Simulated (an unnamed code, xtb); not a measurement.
# Loss of CH4: C3H7N → C2H3N + CH4

Species: C3H7N (allylamine) `C=CCN`, singlet; C2H3N `C#CN`, singlet; CH4 (methane) `C`, singlet. 

Shapes, held fixed at every level: PBE0-D4/def2-TZVP. Flexible molecules stand in one conformer, not always the lowest. Programs: unnamed code, xtb 6.7.1. The zero-point and thermal change to 298 K, harmonic and unscaled (PBE0-D4/def2-TZVP), is -15.8 kJ/mol.

Question: Estimate ΔH(298 K) of this reaction.

Answer: The highest level, CCSD(T)/CBS estimate, gives ΔH(298 K) = +112.4 kJ/mol; the levels span +86.2 to +136.9. The column of differences is taken from that level and isn't an error. No measured value is set beside it here. The CBS estimate extrapolates MP2 from def2-TZVPP and def2-QZVPP and adds CCSD(T) − MP2 in the triple-zeta set, cores frozen.

```csv
level,kind,ΔH(298 K) (kJ/mol),less CCSD(T)/CBS estimate
GFN1-xTB,semi-empirical,+86.2,-26.2
HF/def2-SVP,Hartree–Fock,+100.3,-12.1
SPW92/def2-TZVPP,LDA,+136.9,+24.5
PBE-D4/def2-TZVPP,GGA,+111.0,-1.4
B3LYP-D4/def2-TZVPP,global hybrid,+102.5,-9.9
B2PLYP/def2-TZVPP,double hybrid,+96.2,-16.2
CCSD/def2-SVP,coupled cluster or CI,+114.9,+2.5
CCSD/def2-TZVPP,coupled cluster or CI,+111.5,-0.9
CCSD(T)/CBS estimate,coupled cluster or CI,+112.4,0.0
```
